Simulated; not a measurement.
`CNC(F)(F)F`, 10 atoms. Total charge 0; spin multiplicity 1. All runs use 4 threads of an Intel Xeon Platinum 8259CL on a shared host. Correlated methods freeze the cores.

Q: Give the basis size and wall time and peak host memory of each of these runs. RKS ωB97M-V/def2-TZVPP energy and forces; RKS PBE0-D4/def2-QZVPP energy; direct RPA on PBE orbitals/def2-TZVPP energy; RKS LC-ωPBE/def2-TZVPP energy; RKS ωB97M-V/def2-QZVPP energy; RKS HSE06 (plane-wave form)-D4/def2-TZVPP energy; RKS PBE0-D4/def2-TZVP frequencies; RKS ωB97M-V/def2-SVP energy; RKS PBE-D4/def2-TZVPP energy and forces; RKS PBE0-D4/def2-TZVP relaxation (7 steps); RHF-CCSD(T)/def2-SVP energy; RHF-MP2/def2-QZVPP energy. (An estimate is asked.)

A: The calculation gave: Other jobs shared the machine, so times are rough.

| level | job | functions | wall time | peak host memory (GiB) |
| --- | --- | --- | --- | --- |
| RKS LC-ωPBE/def2-TZVPP | energy | 242 | 3.2 s | 0.49 |
| RKS PBE-D4/def2-TZVPP | energy and forces | 242 | 3.4 s | 0.3 |
| RKS ωB97M-V/def2-SVP | energy | 104 | 3.6 s | 0.49 |
| RKS HSE06 (plane-wave form)-D4/def2-TZVPP | energy | 242 | 4.2 s | 0.59 |
| direct RPA on PBE orbitals/def2-TZVPP | energy | 242 | 6.5 s | 0.61 |
| RHF-CCSD(T)/def2-SVP | energy | 104 | 8.5 s | 0.58 |
| RKS PBE0-D4/def2-QZVPP | energy | 462 | 9 s | 1.5 |
| RKS ωB97M-V/def2-TZVPP | energy and forces | 242 | 11 s | 0.79 |
| RKS ωB97M-V/def2-QZVPP | energy | 462 | 17 s | 1.8 |
| RHF-MP2/def2-QZVPP | energy | 462 | 25 s | 2.9 |
| RKS PBE0-D4/def2-TZVP | relaxation (7 steps) | 210 | 40 s | 0.53 |
| RKS PBE0-D4/def2-TZVP | frequencies | 210 | 2.9 min | 0.55 |

LC-ωPBE has ω = 0.4 bohr⁻¹.
